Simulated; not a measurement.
## What each level of theory costs: C4H4S, SMILES c1ccsc1, on Neoverse N1 cores, threads left to the program

The runs below are of the program on an Arm Neoverse N1 node (56 of its 64 cores, memory capped at 64 GiB); an Intel Xeon 6975P-C node (Granite Rapids, 96 cores, 192 hardware threads, 360 GiB); a node with eight NVIDIA H100 80GB cards and 96 AMD EPYC 7R13 cores; a node with four NVIDIA GB300 Max-Q cards and 144 Grace (Neoverse V2) cores; a node with four NVIDIA GB200 cards and 144 Grace (Neoverse V2) cores, one at a time and with no other job on the machine; times are wall-clock times from launch to exit, at two digits. System services beside the runs took up to 4 cores. Precision is the program's default, which works at lower precision where that pays. The program fits or factors the two-electron integrals of a Gaussian basis by default.

The first rung is HF.

Commands are shown without the flags for output files and display.

- atoms: 9
- electrons: 44
- basis: def2-tzvp
- basis functions: 185

Input:

```yaml
crystal:
  periodic: [false, false, false]
  atoms:
    - { symbol: C, position_ang: [0.5300, -0.8500, 0.0800] }
    - { symbol: C, position_ang: [-0.8500, -0.5200, 0.1300] }
    - { symbol: C, position_ang: [-1.0700, 0.8300, -0.0500] }
    - { symbol: S, position_ang: [0.4000, 1.6900, -0.2600] }
    - { symbol: C, position_ang: [1.3200, 0.2600, -0.1200] }
    - { symbol: H, position_ang: [0.9300, -1.8500, 0.2000] }
    - { symbol: H, position_ang: [-1.6500, -1.2300, 0.2800] }
    - { symbol: H, position_ang: [-2.0100, 1.3600, -0.0600] }
    - { symbol: H, position_ang: [2.4000, 0.3000, -0.2000] }
basis:
  gaussian: { orbitals: def2-tzvp }
hamiltonian: { xc: hf }
```

Command for every rung:

```bash
taskset -c 8-63 dft run input.yaml --backend cpu --max-ram 64GiB
```

Lines that stand in the other rungs' inputs in place of, or beside, those above:

```yaml
# PBE
hamiltonian: { xc: pbe }
# r2SCAN
hamiltonian: { xc: r2scan }
# PBE0
hamiltonian: { xc: pbe0 }
# wB97M-V
hamiltonian: { xc: { name: wB97M-V } }
# MP2
correlation: { method: mp2 }
# (no hamiltonian line)
# RPA on PBE0
hamiltonian: { xc: pbe0 }
correlation: { method: rpa }
# CCSD(T)
correlation: { method: ccsd_t }
# (no hamiltonian line)
```

| level | wall time | against HF | SCF iterations | threads | host memory (GiB) |
| --- | --- | --- | --- | --- | --- |
| HF | 0.51 s | 1.0 | 13 | 56 | 0.36 |
| PBE | 0.69 s | 1.3 | 19 | 56 | 0.35 |
| PBE0 | 0.76 s | 1.5 | 19 | 56 | 0.45 |
| MP2 | 0.96 s | 1.9 | 20 | 56 | 0.45 |
| r2SCAN | 1.3 s | 2.5 | 21 | 56 | 0.44 |
| RPA on PBE0 | 1.4 s | 2.7 | 20 | 56 | 0.59 |
| CCSD(T) | 5.4 s | 11 | 28 | 56 | 2.2 |

SCF iterations count the mean-field evaluations of all starts and steps, without the stability tests. Correlated methods freeze the cores.

The first rung takes under a second, so the ratios are rough.

The same inputs on other machines (Xeon 6975P-C cores, threads left to the program: dft run input.yaml --backend cpu; 1 × H100: dft run input.yaml --backend cuda --devices 1; 1 × GB300: dft run input.yaml --backend cuda --devices 1; 1 × GB200: dft run input.yaml --backend cuda --devices 1):

| level | Xeon 6975P-C cores | 1 × H100 | 1 × GB300 | 1 × GB200 |
| --- | --- | --- | --- | --- |
| CCSD(T) | 2.4 s | 2.3 s | 3.3 s | 2.8 s |
| HF | 0.29 s | 1.5 s | 1.7 s | 1.5 s |
| MP2 | 0.73 s | 1.8 s | 2.4 s | 2.5 s |
| PBE | 0.38 s | 1.7 s | 2.2 s | 2.3 s |
| PBE0 | 0.41 s | 1.8 s | 2.5 s | 1.8 s |
| RPA on PBE0 | 0.86 s | 2.3 s | 3.2 s | 2.6 s |
| r2SCAN | 0.53 s | 1.7 s | 3.3 s | 2.7 s |
| wB97M-V | 0.78 s | 2.1 s | 3.7 s | 2.5 s |

**Question.** How long does wB97M-V take on Neoverse N1 cores, threads left to the program?

**Answer.** 1.6 s, 3.2 times the first rung; peak host memory 0.67 GiB.
